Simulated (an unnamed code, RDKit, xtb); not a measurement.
# C4H4NO: ranking a sample of isomers

A sample of isomers of C4H4NO is drawn. Aim: find which of them has the lowest free energy at 298.15 K, then its properties. The sample is small against all isomers, and the most stable one of this formula need not be in it.

The funnel: GFN2-xTB relaxations, single points with a density functional, relaxations at r2SCAN-D4/def2-SVP, harmonic vibrations, and a last energy at a higher level. All values are calculated.

5 further runs of the same task are left out: 5 set aside as unsound or not needed.

## Step 1: Possible bonding patterns

Isomers were drawn by moving bonds and hydrogen atoms under normal valences; this is a sample, not all of them. O–O, O–halogen and N–halogen bonds and N–N–N chains are not drawn. That gives 40 candidates.

c004 [CH2]Cc1nc1=O; c075 C=C[C](O)C#N; c113 [CH2]C1=COC1=N; c148 O/C=C1\[CH]C=N1; c181 [CH2][C@H](C#N)C=O; c188 [CH2]/C(C#N)=C/O; c234 N#C/[C]=C/CO; c235 [CH2]ON=C=C=C; c272 N#C/[C]=C\CO; c284 [CH]1O[C@@H]2C=N[C@H]12; c342 [CH2]/C(C#N)=C\O; c343 N#C[C@@H]1C[CH]O1; c363 N#CC[C@@H]1[CH]O1; c369 N#C[C@@H]1[CH]CO1; c411 N=C1[CH]/C1=C\O; c471 N=C1[C]=C[C@@H]1O; c476 N#CC1[CH]OC1; c505 C[C@@H]1O[C]1C#N; c563 C#C[CH]C(=N)O; c587 [CH2][C@@H]1O[C@@H]1C#N; c593 [CH2]C(=O)CC#N; c652 [CH2]/C=C(\O)C#N; c660 [CH2][C@@H]1O[C@H]1C#N; c707 [CH2]/C=C(/O)C#N; c753 [CH2]OC(=C)C#N; c765 N=C1[CH]/C1=C/O; c776 CC1(C#N)[CH]O1; c789 [CH2]OC=C=C=N; c807 N#C[CH]/C=C\O; c824 [CH2]CC(=O)C#N; c864 [CH]1O[C@@H]2C=N[C@@H]12; c881 C[CH]C(=O)C#N; c895 [CH2][C@]1(C#N)CO1; c917 N#C[C]1C[C@@H]1O; c918 C=C(C#N)[CH]O; c930 C[C@]1(C#N)[CH]O1; c961 N#C[CH]/C=C/O; c973 O=CC1=NC[CH]1; c982 C[C]1N=C1C=O; c999 C[CH]c1nc1=O.

Candidates are built by distance geometry, with a force field where one applies, in up to four conformers (letters a to d). 4 starts with atoms placed at random are added, to find patterns that the rules miss.

## Step 2: Search with GFN2-xTB

All 67 starts are relaxed the same way. One of them, c660a (drawn by moving bonds, embedded by distance geometry and MMFF94), in full:

start.xyz

```xyz
10
c660a
C      0.349322    -1.996315    -0.178887
C     -0.146650    -0.682961     0.150099
C     -1.224206    -0.067727    -0.739861
C     -1.286135     1.318771    -0.981978
N     -1.289313     2.450349    -1.204697
O     -1.538982    -0.471400     0.623653
H      1.152999    -2.171758    -0.890976
H     -0.046201    -2.840357     0.389366
H      0.611342    -0.016490     0.508788
H     -1.701529    -0.743295    -1.537273
```

Launch:

```console
$ xtb start.xyz --gfn 2 --opt --uhf 1
```

The program printed (excerpt; [...] marks lines left out):

```text
* xtb version 6.7.1
[...]
          :  # basis functions                  28          :
[...]
          :  # electrons                        31          :
[...]
          :  Hamiltonian                  GFN2-xTB          :
[...]
          :  net charge                          0          :
          :  unpaired electrons                  1          :
[...]
   *** convergence criteria satisfied after 12 iterations ***
[...]
   *** GEOMETRY OPTIMIZATION CONVERGED AFTER 17 ITERATIONS ***
[...]
   *** convergence criteria satisfied after 3 iterations ***
[...]
         ::                     SUMMARY                     ::
         :::::::::::::::::::::::::::::::::::::::::::::::::::::
         :: total energy             -17.436101948553 Eh    ::
         :: gradient norm              0.000514083937 Eh/a0 ::
         :: HOMO-LUMO gap              3.278690274416 eV    ::
         ::.................................................::
         :: SCC energy               -17.693850039975 Eh    ::
         :: -> isotropic ES            0.025342310167 Eh    ::
         :: -> anisotropic ES          0.002776006003 Eh    ::
         :: -> anisotropic XC          0.018354959030 Eh    ::
         :: -> dispersion             -0.005244744655 Eh    ::
         :: repulsion energy           0.257748091423 Eh    ::
         :: add. restraining           0.000000000000 Eh    ::
         :: total charge              -0.000000000000 e     ::
         :::::::::::::::::::::::::::::::::::::::::::::::::::::
[...]
        16        1.0000           -0.3589535              -9.7676 (HOMO)
        17                         -0.2384638              -6.4889 (LUMO)
[...]
     #   Z          covCN         q      C6AA      α(0)
     1   6 C        2.834    -0.116    30.925     9.113
     2   6 C        3.731     0.132    18.521     6.143
     3   6 C        3.732     0.120    18.713     6.174
     4   6 C        1.893     0.103    28.553     8.630
     5   7 N        0.911    -0.199    25.323     7.278
     6   8 O        1.703    -0.291    18.839     5.860
     7   1 H        0.926     0.063     2.163     2.300
     8   1 H        0.926     0.071     2.075     2.252
     9   1 H        0.925     0.052     2.289     2.366
    10   1 H        0.925     0.064     2.152     2.294
[...]
     #   Z sym  total        # sym  WBO       # sym  WBO       # sym  WBO
 ---------------------------------------------------------------------------
     1   6 C    3.433 --     2 C    1.225     7 H    0.981     8 H    0.978
                             3 C    0.105
     2   6 C    3.908 --     1 C    1.225     9 H    0.957     6 O    0.902
                             3 C    0.771
     3   6 C    3.897 --     4 C    1.076     6 O    0.943    10 H    0.943
                             2 C    0.771     1 C    0.105
     4   6 C    3.954 --     5 N    2.813     3 C    1.076
     5   7 N    3.014 --     4 C    2.813
     6   8 O    2.019 --     3 C    0.943     2 C    0.902
     7   1 H    0.996 --     1 C    0.981
     8   1 H    0.995 --     1 C    0.978
     9   1 H    0.997 --     2 C    0.957
    10   1 H    0.996 --     3 C    0.943
[...]
molecular dipole:
                 x           y           z       tot (Debye)
 q only:        0.525      -0.859      -0.369
   full:        0.519      -1.300      -0.287       3.632
molecular quadrupole (traceless):
[...]
          | TOTAL ENERGY              -17.436101948553 Eh   |
          | GRADIENT NORM               0.000514083937 Eh/α |
          | HOMO-LUMO GAP               3.278690274416 eV   |
           -------------------------------------------------
[...]
```

## Step 3: The minima found

67 of the 67 relaxations converged; 8 ended on a minimum already found. 59 distinct structures remain, the lowest 22 here:

```
label   start               SMILES after     spin  energy (kcal/mol)           note
c961c   drawn              N#C[CH]/C=C/O  doublet                0.0               
c807b   drawn              N#C[CH]/C=C\O  doublet                0.8               
c961b   drawn              N#C[CH]/C=C/O  doublet                1.8               
c961a   drawn              N#C[CH]/C=C/O  doublet                2.4               
c807a   drawn              N#C[CH]/C=C\O  doublet                3.0               
c807c   drawn              N#C[CH]/C=C\O  doublet                4.2               
c707a   drawn           [CH2]/C=C(/O)C#N  doublet                4.5               
c075a   drawn               C=C[C](O)C#N  doublet                5.0               
c075c   drawn               C=C[C](O)C#N  doublet                5.2               
c999b   drawn  [CH3][CH][C]1[N][C]1[O] ‡  doublet                6.1               
c999a   drawn  [CH3][CH][C]1[N][C]1[O] ‡  doublet                6.4               
c918c   drawn              C=C(C#N)[CH]O  doublet                8.1               
c918b   drawn              C=C(C#N)[CH]O  doublet                9.0               
c881a   drawn              C[CH]C(=O)C#N  doublet               10.9               
c881b   drawn              C[CH]C(=O)C#N  doublet               11.2               
c918a   drawn              C=C(C#N)[CH]O  doublet               11.4               
c181b   drawn   [N][C][CH][CH2][CH][O] ‡  doublet               12.2  bonds changed
c593a   drawn             [CH2]C(=O)CC#N  doublet               12.7               
 c502  random   [CH2][CH][O][CH][C][N] ‡  doublet               12.7               
c505a   drawn           C[C@@H]1O[C]1C#N  doublet               17.2               
c563a   drawn              C#C[CH]C(=N)O  doublet               17.3               
c113a   drawn             [CH2]C1=COC1=N  doublet               17.7
```

‡ marks the bonded skeleton alone, with all bonds drawn single: no Lewis structure was assigned that passes a check against the bond lengths.

GFN2-xTB has no spin polarisation, so it can't rank spin states and is rough for open shells.

## Step 4: Screening with a density functional

A choice of the minima (the low ones first, few conformers of a pattern, up to a cap) and the lowest that fell apart get a single point at r2SCAN-D4/def2-SVP on the tight-binding geometry, and one at HF/STO-3G for comparison. Within 30 kcal/mol but not screened, among others: c961a, c807c, c881b, c918a, c181b, c593a, c502, c505a, c563a, c113a and 13 more. The first, c961c:

input.yaml

```yaml
crystal:
  periodic: [false, false, false]
  atoms:
    - {symbol: C, position_ang: [2.422337, 2.131180, -0.430373]}
    - {symbol: C, position_ang: [1.161913, 1.574693, -0.547874]}
    - {symbol: C, position_ang: [0.844213, 0.298204, -0.084860]}
    - {symbol: C, position_ang: [1.735413, -0.535860, 0.528787]}
    - {symbol: "N", position_ang: [3.470835, 2.606624, -0.337527]}
    - {symbol: O, position_ang: [1.453074, -1.762951, 0.982580]}
    - {symbol: H, position_ang: [0.405982, 2.178942, -1.025768]}
    - {symbol: H, position_ang: [-0.174989, -0.045742, -0.224240]}
    - {symbol: H, position_ang: [2.763553, -0.251391, 0.695287]}
    - {symbol: H, position_ang: [0.525769, -1.986679, 0.818384]}
basis:
  gaussian: {orbitals: def2-SVP}
magnetization: {spin_polarized: true, initial_magnetization: 1}
hamiltonian: {xc: {name: r2SCAN}, dispersion: d4}
scf: {lower_state_search: "off"}
```

Launch:

```console
$ dft run input.yaml --threads 2 --pin off --max-ram 4350MiB --events-out events.jsonl --progress --plain --runs-dir runs
```

The program printed (excerpt; [...] marks lines left out):

```text
Warning: RAYON_NUM_THREADS=2 ignored (pool sized by the plan → 2); use --threads N
Functional definition: r2SCAN
  name "r2SCAN"
[...]
1179 factors; their error is unknown
[...]
mean field -7737.89558414 eV, -284.3624177832 hartree, gradient 2.8e-6 eV, S^2 0.779793; 0 other end points of the search recorded, 0 dependent functions left out
reference -7737.89559260 eV, -284.3624180941 hartree; 22, 21 occupied and 82, 83 virtual orbitals, 1179 factors
Total energy: -7737.94533229 eV, -284.3642459939 hartree
Checks for a lower state left out: stability, starts, cluster_reference, orbital_swaps, neighbouring_geometries, increment
```

Run time: 8.8 s. Hardware: 2 threads of Intel Xeon at 2.50GHz (Skylake/Cascade Lake), shared host.

Relative energies in kcal/mol, each column from its lowest structure that stays in one piece:

```csv
label,SMILES,spin,GFN2-xTB,HF/STO-3G,r2SCAN-D4/def2-SVP
c807a,N#C[CH]/C=C\O,doublet,3.0,12.7,0.0
c807b,N#C[CH]/C=C\O,doublet,0.8,13.7,0.2
c961c,N#C[CH]/C=C/O,doublet,0.0,12.8,0.3
c961b,N#C[CH]/C=C/O,doublet,1.8,13.2,0.5
c075a,C=C[C](O)C#N,doublet,5.0,14.0,3.2
c881a,C[CH]C(=O)C#N,doublet,10.9,0.0,3.4
c707a,[CH2]/C=C(/O)C#N,doublet,4.5,14.1,4.0
c075c,C=C[C](O)C#N,doublet,5.2,15.3,4.9
c918c,C=C(C#N)[CH]O,doublet,8.1,17.3,5.3
c918b,C=C(C#N)[CH]O,doublet,9.0,18.7,7.0
c999b,[CH3][CH][C]1[N][C]1[O] ‡,doublet,6.1,85.0,32.1
c999a,[CH3][CH][C]1[N][C]1[O] ‡,doublet,6.4,88.1,33.1
```

‡ marks the bonded skeleton alone, with all bonds drawn single: no Lewis structure was assigned that passes a check against the bond lengths.

Measured from c807a, GFN2-xTB misplaces c999a by 30 kcal/mol against r2SCAN-D4/def2-SVP, so minima dropped on its energies alone could hide the lowest isomer.

## Step 5: Refinement at r2SCAN-D4/def2-SVP

5 candidates are relaxed at r2SCAN-D4/def2-SVP (chosen among the lowest in one piece). The first, c807a:

input.yaml

```yaml
crystal:
  periodic: [false, false, false]
  atoms:
    - {symbol: C, position_ang: [-0.604545, -0.456814, 1.844621]}
    - {symbol: C, position_ang: [0.116722, -0.609751, 0.676625]}
    - {symbol: C, position_ang: [1.307245, -1.327786, 0.621661]}
    - {symbol: C, position_ang: [2.041907, -1.499621, -0.520446]}
    - {symbol: N, position_ang: [-1.215836, -0.329527, 2.816532]}
    - {symbol: O, position_ang: [1.649818, -0.970232, -1.700243]}
    - {symbol: H, position_ang: [-0.273905, -0.148287, -0.218262]}
    - {symbol: H, position_ang: [1.684435, -1.781518, 1.526496]}
    - {symbol: H, position_ang: [2.961287, -2.068979, -0.502389]}
    - {symbol: H, position_ang: [2.271502, -1.180185, -2.404289]}
basis:
  gaussian: {orbitals: def2-SVP}
magnetization: {spin_polarized: true, initial_magnetization: 1}
hamiltonian: {xc: {name: r2SCAN}, dispersion: d4}
relax: {f_tol: 0.003}
```

Launch:

```console
$ dft run input.yaml --threads 2 --pin off --max-ram 4350MiB --events-out events.jsonl --progress --plain --runs-dir runs
```

The program printed (excerpt; [...] marks lines left out):

```text
Warning: RAYON_NUM_THREADS=2 ignored (pool sized by the plan → 2); use --threads N
[...]
[... 2 set-up lines as earlier in the session ...]
[...]
1179 factors; their error is unknown
[...]
mean field -7737.90837243 eV, -284.3628877440 hartree, gradient 8.4e-5 eV, S^2 0.784394; 0 other end points of the search recorded, 0 dependent functions left out
[...]
reference -7737.90838129 eV, -284.3628880697 hartree; 22, 21 occupied and 82, 83 virtual orbitals, 1179 factors
relax step   1: F+E_penalty+E_count = -7737.95650109 eV  Δ(F+E_penalty+E_count) = +0.000e0 eV  max|allowed force component| = 1.829e0 eV/Å  Δτ_max = 0.0000 Å  (39 SCF iters, accepted)
[...]
relax step   6: F+E_penalty+E_count = -7738.00952109 eV  Δ(F+E_penalty+E_count) = -4.252e-6 eV  max|allowed force component| = 4.537e-3 eV/Å  Δτ_max = 0.0008 Å  (30 SCF iters, accepted)
[...]
Total energy: -7738.00953127 eV, -284.3666052629 hartree
Atom 0 at    -0.624537    -0.448923     1.858000 Å, force    -0.000167    -0.001260     0.001321 eV/Å
Atom 1 at     0.113742    -0.610499     0.675012 Å, force    -0.000602    -0.000250    -0.000695 eV/Å
Atom 2 at     1.314314    -1.334168     0.621589 Å, force     0.000182     0.000919     0.000274 eV/Å
Atom 3 at     2.054528    -1.504872    -0.530362 Å, force    -0.000648     0.001551    -0.002500 eV/Å
Atom 4 at    -1.247234    -0.309637     2.841917 Å, force    -0.000039     0.000892    -0.000236 eV/Å
Atom 5 at     1.644077    -0.966063    -1.695793 Å, force     0.001359    -0.001605     0.002167 eV/Å
Atom 6 at    -0.280120    -0.145189    -0.234264 Å, force    -0.000045     0.000508    -0.000365 eV/Å
Atom 7 at     1.702416    -1.796515     1.533230 Å, force     0.000086    -0.000645     0.000295 eV/Å
Atom 8 at     2.988341    -2.077087    -0.533284 Å, force     0.000362    -0.000497     0.000351 eV/Å
Atom 9 at     2.273104    -1.179747    -2.395740 Å, force    -0.000488     0.000387    -0.000612 eV/Å
Dipole moment:     0.943235    -0.330029    -1.009614 e Å
```

It took 94 s on 2 threads of Intel Xeon at 2.50GHz (Skylake/Cascade Lake), shared host.

Energy change by step (eV): 0.0000, -0.0502, -0.0528, -0.0530, -0.0530, -0.0530, -0.0530.

After the run. Bond lengths: C1–C2 1.404 Å, C2–C3 1.403 Å, C3–C4 1.380 Å, C1–N5 1.173 Å, C4–O6 1.348 Å, C2–H7 1.095 Å, C3–H8 1.093 Å, C4–H9 1.095 Å, O6–H10 0.965 Å. Some angles: C1–C2–C3 122.8°, C2–C1–N5 179.6°, C2–C3–C4 123.7°, C3–C4–O6 120.6°, C1–C2–H7 117.5°, C3–C2–H7 119.7°, C2–C3–H8 119.4°, C4–C3–H8 117.0°, C3–C4–H9 121.6°, O6–C4–H9 117.8°.

## Step 6: The relaxed candidates

```csv
label,spin,r2SCAN-D4/def2-SVP (kcal/mol),"r2SCAN-D4/def2-SVP, relaxed (kcal/mol)",time
c807a,doublet,0.0,0.0,94 s
c961c,doublet,0.3,0.2,1.7 min
c807b,doublet,0.2,0.2,1.7 min
c961b,doublet,0.5,0.4,96 s
c075a,doublet,3.2,3.1,78 s
```

c807a: Bond lengths: C1–C2 1.404 Å, C2–C3 1.403 Å, C3–C4 1.380 Å, C1–N5 1.173 Å, C4–O6 1.348 Å, C2–H7 1.095 Å, C3–H8 1.093 Å, C4–H9 1.095 Å, O6–H10 0.965 Å. Some angles: C1–C2–C3 122.8°, C2–C1–N5 179.6°, C2–C3–C4 123.7°, C3–C4–O6 120.6°, C1–C2–H7 117.5°, C3–C2–H7 119.7°, C2–C3–H8 119.4°, C4–C3–H8 117.0°, C3–C4–H9 121.6°, O6–C4–H9 117.8°.

c961c: Bond lengths: C1–C2 1.405 Å, C2–C3 1.409 Å, C3–C4 1.379 Å, C1–N5 1.172 Å, C4–O6 1.340 Å, C2–H7 1.093 Å, C3–H8 1.098 Å, C4–H9 1.095 Å, O6–H10 0.969 Å. Some angles: C1–C2–C3 123.2°, C2–C1–N5 179.4°, C2–C3–C4 124.9°, C3–C4–O6 125.1°, C1–C2–H7 117.2°, C3–C2–H7 119.6°, C2–C3–H8 116.8°, C4–C3–H8 118.3°, C3–C4–H9 122.4°, O6–C4–H9 112.5°.

c807b: Bond lengths: C1–C2 1.404 Å, C2–C3 1.405 Å, C3–C4 1.383 Å, C1–N5 1.173 Å, C4–O6 1.340 Å, C2–H7 1.097 Å, C3–H8 1.093 Å, C4–H9 1.093 Å, O6–H10 0.969 Å. Some angles: C1–C2–C3 122.9°, C2–C1–N5 179.6°, C2–C3–C4 125.4°, C3–C4–O6 126.2°, C1–C2–H7 115.3°, C3–C2–H7 121.8°, C2–C3–H8 118.3°, C4–C3–H8 116.3°, C3–C4–H9 121.7°, O6–C4–H9 112.0°.

c961b: Bond lengths: C1–C2 1.407 Å, C2–C3 1.405 Å, C3–C4 1.379 Å, C1–N5 1.172 Å, C4–O6 1.346 Å, C2–H7 1.093 Å, C3–H8 1.095 Å, C4–H9 1.097 Å, O6–H10 0.965 Å. Some angles: C1–C2–C3 122.9°, C2–C1–N5 178.9°, C2–C3–C4 124.5°, C3–C4–O6 120.2°, C1–C2–H7 117.3°, C3–C2–H7 119.8°, C2–C3–H8 118.2°, C4–C3–H8 117.2°, C3–C4–H9 121.7°, O6–C4–H9 118.1°.

## Step 7: Vibrations and thermal terms

The lowest few in one piece go on as finalists (c075a drops out). Harmonic vibrations at r2SCAN-D4/def2-SVP test each finalist and give the zero-point energy and the thermal terms. The first, c807a:

input.yaml

```yaml
crystal:
  periodic: [false, false, false]
  atoms:
    - symbol: C
      position_ang: [-0.624537, -0.448923, 1.858000]
    - symbol: C
      position_ang: [0.113742, -0.610499, 0.675012]
    - symbol: C
      position_ang: [1.314314, -1.334168, 0.621589]
    - symbol: C
      position_ang: [2.054528, -1.504872, -0.530362]
    - symbol: "N"
      position_ang: [-1.247234, -0.309637, 2.841917]
    - symbol: O
      position_ang: [1.644077, -0.966063, -1.695793]
    - symbol: H
      position_ang: [-0.280120, -0.145189, -0.234264]
    - symbol: H
      position_ang: [1.702416, -1.796515, 1.533230]
    - symbol: H
      position_ang: [2.988341, -2.077087, -0.533284]
    - symbol: H
      position_ang: [2.273104, -1.179747, -2.395740]
basis:
  gaussian:
    orbitals: def2-SVP
phonons: {}
scf:
  lower_state_search: off
magnetization:
  spin_polarized: true
  initial_magnetization: 1
hamiltonian:
  xc: {name: r2SCAN}
  dispersion: d4
total_charge: 0
```

Launch:

```console
$ dft run input.yaml --threads 2 --pin off --max-ram 4350MiB --events-out events.jsonl --progress --plain --runs-dir runs
```

The program printed (excerpt; [...] marks lines left out):

```text
Warning: RAYON_NUM_THREADS=2 ignored (pool sized by the plan → 2); use --threads N
[... 2 set-up lines as earlier in the session ...]
[...]
1179 factors; their error is unknown
[...]
mean field -7737.96162603 eV, -284.3648447779 hartree, gradient 6.2e-6 eV, S^2 0.786535; 0 other end points of the search recorded, 0 dependent functions left out
[...]
reference -7737.96163493 eV, -284.3648451049 hartree; 22, 21 occupied and 82, 83 virtual orbitals, 1179 factors
[...]
1179 factors; their error is unknown
[...]
mean field -7737.96147487 eV, -284.3648392228 hartree, gradient 2.8e-6 eV, S^2 0.786631; 0 other end points of the search recorded, 0 dependent functions left out
[...]
reference -7737.96148377 eV, -284.3648395497 hartree; 22, 21 occupied and 82, 83 virtual orbitals, 1179 factors
[...]
1179 factors; their error is unknown
[...]
Atom 3 at     2.054528    -1.504872    -0.530362 Å, force    -0.000666     0.001577    -0.002547 eV/Å
Atom 4 at    -1.247234    -0.309637     2.841917 Å, force    -0.000083     0.000910    -0.000179 eV/Å
Atom 5 at     1.644077    -0.966063    -1.695793 Å, force     0.001356    -0.001609     0.002195 eV/Å
Atom 6 at    -0.280120    -0.145189    -0.234264 Å, force    -0.000049     0.000509    -0.000350 eV/Å
Atom 7 at     1.702416    -1.796515     1.533230 Å, force     0.000088    -0.000653     0.000318 eV/Å
Atom 8 at     2.988341    -2.077087    -0.533284 Å, force     0.000377    -0.000507     0.000350 eV/Å
Atom 9 at     2.273104    -1.179747    -2.395740 Å, force    -0.000479     0.000380    -0.000610 eV/Å
Dipole moment:     0.943235    -0.330029    -1.009614 e Å
Vibrations: 122.70 142.38 249.88 307.43 445.78 480.38 542.83 678.93 716.04 754.00 914.65 1015.34 1091.58 1181.77 1241.53 1293.22 1322.81 1496.83 1601.04 2239.11 3176.38 3187.46 3204.29 3855.47 cm⁻¹, zero-point energy 1.937986 eV
Checks for a lower state left out: stability, starts, cluster_reference, orbital_swaps, neighbouring_geometries, increment
```

Run time: 4.8 min. Hardware: 2 threads of Intel Xeon at 2.50GHz (Skylake/Cascade Lake), shared host.

## Step 8: Zero-point energy and free-energy terms

At 298.15 K and 1 atm, ideal gas, rigid rotor and harmonic oscillator:

| label | SMILES | spin | point group | lowest mode (cm⁻¹) | zero-point (kcal/mol) | G − E (kcal/mol) |
| --- | --- | --- | --- | --- | --- | --- |
| c807a | N#C[CH]/C=C\O | doublet | Cs | 123 | 44.7 | 25.6 |
| c961c | N#C[CH]/C=C/O | doublet | Cs | 116 | 44.8 | 25.7 |
| c807b | N#C[CH]/C=C\O | doublet | Cs | 104 | 44.7 | 25.5 |
| c961b | N#C[CH]/C=C/O | doublet | Cs | 116 | 44.7 | 25.6 |

[end of part 1 of 2]
